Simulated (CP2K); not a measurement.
# NH (imidogen) at UPade/SZV-MOLOPT-SR-GTH (core potential)

What is the vertical electron affinity of NH (imidogen) at UPade/SZV-MOLOPT-SR-GTH (core potential)? 

Program for the calculation: CP2K 2026.2.

**1. The molecule**

The species is NH (2 atoms), meant as a triplet with charge 0. As SMILES, `[NH]`. Geometry: the measured bond length.

Bond lengths: N1–H2 1.036 Å.

**2. A single-point energy at UPade/SZV-MOLOPT-SR-GTH (core potential)**

Input file calc.inp:

```
&GLOBAL
    PROJECT calc
    RUN_TYPE ENERGY
    PRINT_LEVEL MEDIUM
&END GLOBAL
&FORCE_EVAL
    METHOD Quickstep
    &DFT
        BASIS_SET_FILE_NAME BASIS_MOLOPT
        POTENTIAL_FILE_NAME GTH_POTENTIALS
        CHARGE 0
        MULTIPLICITY 3
        LSD T
        &QS
            METHOD GPW
            EPS_DEFAULT 1.0E-10
        &END QS
        &MGRID
            CUTOFF 400
            REL_CUTOFF 50
            NGRIDS 4
        &END MGRID
        &POISSON
            PERIODIC NONE
            POISSON_SOLVER WAVELET
        &END POISSON
        &SCF
            SCF_GUESS ATOMIC
            EPS_SCF 1.0E-06
            MAX_SCF 30
            &OT ON
                MINIMIZER DIIS
                PRECONDITIONER FULL_ALL
            &END OT
            &OUTER_SCF
                EPS_SCF 1.0E-06
                MAX_SCF 8
            &END OUTER_SCF
        &END SCF
        &XC
            &XC_FUNCTIONAL PADE
            &END XC_FUNCTIONAL
        &END XC
        &PRINT
            &MOMENTS
                PERIODIC F
                REFERENCE COM
                MAX_MOMENT 1
            &END MOMENTS
            &MO_CUBES
                NLUMO 3
                NHOMO -1
                WRITE_CUBE F
            &END MO_CUBES
            &HIRSHFELD OFF
            &END HIRSHFELD
        &END PRINT
    &END DFT
    &SUBSYS
        &CELL
            ABC [angstrom] 11 11 11
            PERIODIC NONE
        &END CELL
        &COORD
            N      0.000000     0.000000     0.000000
            H      0.000000     0.000000     1.036210
        &END COORD
        &TOPOLOGY
            &CENTER_COORDINATES
            &END CENTER_COORDINATES
        &END TOPOLOGY
        &KIND N
            BASIS_SET SZV-MOLOPT-SR-GTH-q5
            POTENTIAL GTH-PADE-q5
        &END KIND
        &KIND H
            BASIS_SET SZV-MOLOPT-SR-GTH-q1
            POTENTIAL GTH-PADE-q1
        &END KIND
    &END SUBSYS
&END FORCE_EVAL
```

Command:

```
OMP_NUM_THREADS=1 cp2k.psmp calc.inp > calc.out
```

The program printed, cut to the lines that bear on the results:

```text
CP2K| version string:                                       CP2K version 2026.2
[...]
 GLOBAL| Method name                                                        CP2K
[...]
 GLOBAL| Run type                                                         ENERGY
[...]
 DFT| Spin unrestricted (spin-polarized) Kohn-Sham calculation               UKS
 DFT| Multiplicity                                                             3
[...]
 DFT| Charge                                                                   0
[...]
 FUNCTIONAL| PADE:
 QS| Method:                                                                 GPW
[...]
 QS| Density cutoff [a.u.]:                                                200.0
[...]
 QS| Relative density cutoff [a.u.]:                                        25.0
[...]
                             - Atoms:                                          2
[...]
                             - Spherical basis functions:                      5
[...]
 Number of electrons:                                                          4
[...]
     1 OT DIIS     0.15E+00    1.8     0.13076163       -10.1544198793 -1.02E+01
[...]
    14 OT DIIS     0.15E+00    1.7     0.00000084       -10.3128535118 -6.37E-11
  *** SCF run converged in    14 steps ***
[...]
  Overlap energy of the core charge distribution:               0.00000006533872
  Self energy of the core charge distribution:                -25.79801311355541
  Core Hamiltonian energy:                                      7.85689729886870
  Hartree energy:                                              10.40407187790848
  Exchange-correlation energy:                                 -2.77580964038799
  Total energy:                                               -10.31285351182749
[...]
                     Mulliken Population Analysis
 #  Atom  Element  Kind  Atomic population (alpha,beta) Net charge  Spin moment
       1     N        1         3.649310     1.570826    -0.220136     2.078484
       2     H        2         0.350690     0.429174     0.220136    -0.078484
 # Total charge and spin        4.000000     2.000000     0.000000     2.000000
[...]
  Dipole moment [Debye]
    X=  0.6342245E-06 Y=  0.3620713E-06 Z=  0.1557729E+01  Total=      1.5577290
[...]
 HOMO - LUMO gap [eV] :    3.804806
 ENERGY| Total FORCE_EVAL ( QS ) energy [hartree]            -10.312853511827495
[...]
```

It took 25 s on 1 thread of Arm Neoverse V1, shared host; peak memory 0.92 GiB.

**3. The doublet anion, same level**

Input file calc.inp:

```
&GLOBAL
 PROJECT calc
 RUN_TYPE ENERGY
 PRINT_LEVEL MEDIUM
&END GLOBAL

&FORCE_EVAL
 METHOD QS
 &DFT
  BASIS_SET_FILE_NAME BASIS_MOLOPT
  POTENTIAL_FILE_NAME GTH_POTENTIALS
  CHARGE -1
  MULTIPLICITY 2
  UKS T
  # Quickstep
  &QS
   METHOD GPW
   EPS_DEFAULT 1.0E-10
  &END QS
  # real-space grids
  &MGRID
   CUTOFF 400
   REL_CUTOFF 50
   NGRIDS 4
  &END MGRID
  &POISSON
   PERIODIC NONE
   POISSON_SOLVER WAVELET
  &END POISSON
  # self-consistent field
  &SCF
   SCF_GUESS ATOMIC
   EPS_SCF 1.0E-06
   MAX_SCF 40
   &OT
    MINIMIZER CG
    PRECONDITIONER FULL_ALL
   &END OT
   &OUTER_SCF
    EPS_SCF 1.0E-06
    MAX_SCF 5
   &END OUTER_SCF
  &END SCF
  &XC
   &XC_FUNCTIONAL PADE
   &END XC_FUNCTIONAL
  &END XC
  &PRINT
   &MOMENTS
    PERIODIC F
    REFERENCE COM
    MAX_MOMENT 1
   &END MOMENTS
   &MO_CUBES
    NLUMO 1
    NHOMO -1
    WRITE_CUBE F
   &END MO_CUBES
   &HIRSHFELD OFF
   &END HIRSHFELD
  &END PRINT
 &END DFT
 &SUBSYS
  &CELL
   ABC 11 11 11
   PERIODIC NONE
  &END CELL
  &COORD
   UNIT bohr
   N      0.0000000     0.0000000     0.0000000
   H      0.0000000     0.0000000     1.9581531
  &END COORD
  &TOPOLOGY
   &CENTER_COORDINATES
   &END CENTER_COORDINATES
  &END TOPOLOGY
  &KIND N
   BASIS_SET SZV-MOLOPT-SR-GTH-q5
   POTENTIAL GTH-PADE-q5
  &END KIND
  &KIND H
   BASIS_SET SZV-MOLOPT-SR-GTH-q1
   POTENTIAL GTH-PADE-q1
  &END KIND
 &END SUBSYS
&END FORCE_EVAL
```

Command:

```
OMP_NUM_THREADS=1 cp2k.psmp -i calc.inp > calc.out 2>&1
```

The program printed, cut to the lines that bear on the results:

```text
CP2K| version string:                                       CP2K version 2026.2
[...]
 GLOBAL| Method name                                                        CP2K
[...]
 GLOBAL| Run type                                                         ENERGY
[...]
 DFT| Spin unrestricted (spin-polarized) Kohn-Sham calculation               UKS
 DFT| Multiplicity                                                             2
[...]
 DFT| Charge                                                                  -1
[...]
 FUNCTIONAL| PADE:
 QS| Method:                                                                 GPW
[...]
 QS| Density cutoff [a.u.]:                                                200.0
[...]
 QS| Relative density cutoff [a.u.]:                                        25.0
[...]
                             - Atoms:                                          2
[...]
                             - Spherical basis functions:                      5
[...]
 Number of electrons:                                                          4
[...]
     1 OT CG       0.15E+00    1.8     0.12828717       -10.0251790040 -1.00E+01
[...]
    30 OT CG       0.56E+00    2.0     0.00000092       -10.1274818919 -4.52E-11
  *** SCF run converged in    30 steps ***
[...]
  Overlap energy of the core charge distribution:               0.00000006533874
  Self energy of the core charge distribution:                -25.79801311355541
  Core Hamiltonian energy:                                      9.33800825673699
  Hartree energy:                                               9.64863447159670
  Exchange-correlation energy:                                 -3.31611157198989
  Total energy:                                               -10.12748189187287
[...]
                     Mulliken Population Analysis
 #  Atom  Element  Kind  Atomic population (alpha,beta) Net charge  Spin moment
       1     N        1         3.497539     2.461654    -0.959193     1.035885
       2     H        2         0.502461     0.538346    -0.040807    -0.035885
 # Total charge and spin        4.000000     3.000000    -1.000000     1.000000
[...]
  Dipole moment [Debye]
    X= -0.4949726E-05 Y= -0.3430732E-05 Z=  0.8593893E+00  Total=      0.8593893
[...]
 HOMO - LUMO gap [eV] :    0.154603
 ENERGY| Total FORCE_EVAL ( QS ) energy [hartree]            -10.127481891872868
[...]
```

Run time: 3.9 min. Hardware: 1 thread of Arm Neoverse V1, shared host; peak memory 0.92 GiB.

**4. What came out**

Level: UPade/SZV-MOLOPT-SR-GTH (core potential).

| quantity | value |
| --- | --- |
| triplet NH: total energy | -10.31285 Eh |
| triplet NH: dipole moment | 1.56 D |
| triplet NH: HOMO energy (highest over α and β) | -6.11 eV |
| triplet NH: LUMO energy (lowest over α and β) | -2.31 eV |
| triplet NH: ⟨S²⟩ | 2.004 |
| doublet anion: total energy | -10.12748 Eh |
| doublet anion: HOMO energy (highest over α and β) | 12.71 eV |
| doublet anion: LUMO energy (lowest over α and β) | 12.87 eV |
| doublet anion: ⟨S²⟩ | 0.751 |
| vertical electron affinity (to the doublet anion) | -5.044 eV |

The anion lies 5.04 eV (116 kcal/mol) above the neutral: the electron isn't bound at this level, and such a value depends on the basis. Without diffuse functions anions come out too high. In a minimal basis such a difference can be off by several eV, whatever the method. The HOMO (doublet anion) lies at positive energy, 12.71 eV; only total energies tell whether the electron is bound.
